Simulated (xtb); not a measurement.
C2H6O, charge -1, doublet, at the geometry of the source list (a state made from the parent by changing its charge; the spin is typed, not shown lowest). Base run: GFN2-xTB run with xtb.

Here is a job for xtb.
```
$ xtb mol.xyz --gfn 2 --chrg -1 --uhf 1 --json

# file mol.xyz
9

C      1.16640000     0.05490000    -0.08030000
O     -0.03540000     0.25290000    -0.77830000
C     -1.17010000    -0.02840000    -0.00110000
H      1.26910000    -0.98730000     0.24800000
H      1.22750000     0.70680000     0.80050000
H      1.97150000     0.29950000    -0.76960000
H     -1.17600000    -1.07450000     0.33100000
H     -2.03540000     0.15660000    -0.63370000
H     -1.21760000     0.61960000     0.88340000
```

The base run was repeated with changes; each row names its change, and settings that it needs were set with it.

```csv
change,ΔE vs base (kcal/mol),G_solv (kcal/mol),SCF cycles
base,0.000,-,9
etemp = 10000,-25.60,-,9
gbsa = water,-62.9,-63.14,9
gbsa = thf,-43.21,-43.69,9
file = coord,0.000,-,9
acc = 1000,0.000,-,5
alpb = ch2cl2,-58.43,-58.75,9
```

ALPB and GBSA are two models with their own fitted parameters for each solvent, which aren't always the measured dielectric constant.
